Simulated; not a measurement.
CH3Cl, charge -1, doublet, at the geometry of the source list (a state made from the parent by changing its charge; the spin is typed, not shown lowest) (a gas-phase anion, which may not be bound at this level). Base run: HF/6-31G*.

Input for the program:
Input:
```yaml
crystal:
  periodic: [false, false, false]
  atoms:
    - {symbol: C, position_ang: [-0.14950000, -0.00800000, -0.00390000]}
    - {symbol: Cl, position_ang: [1.62070000, 0.08660000, 0.04210000]}
    - {symbol: H, position_ang: [-0.43590000, -0.64780000, -0.83250000]}
    - {symbol: H, position_ang: [-0.49370000, -0.42530000, 0.93700000]}
    - {symbol: H, position_ang: [-0.54150000, 0.99450000, -0.14280000]}
basis:
  gaussian:
    orbitals: 6-31G*
hamiltonian:
  xc: hf
total_charge: -1
magnetization: {spin_polarized: true, initial_magnetization: 1}
```

Variants of this job, named by their change:

```tsv
change	ΔE vs base (mEh)
base	0.000
accuracy = high	-0.005
point_charge = charge:-1.0 position_ang:0.9248, -3.7652, 2.5189	109.7
lower_state_search = full	0.000
point_charge = charge:0.5 position_ang:2.0343, -2.5104, -3.3071	-60.189
lower_state_search = off	0.000
point_charge = charge:1.0 position_ang:-2.649, 0.0278, -3.7894	-100.8
forces = on	0.000
fitting.mean_field = cc-pVTZ-JKFIT	0.021
nuclear_model = gaussian	0.423
lower_state_search = light	0.000
```

A gas-phase anion may not be bound at this level; its values then depend on the basis.
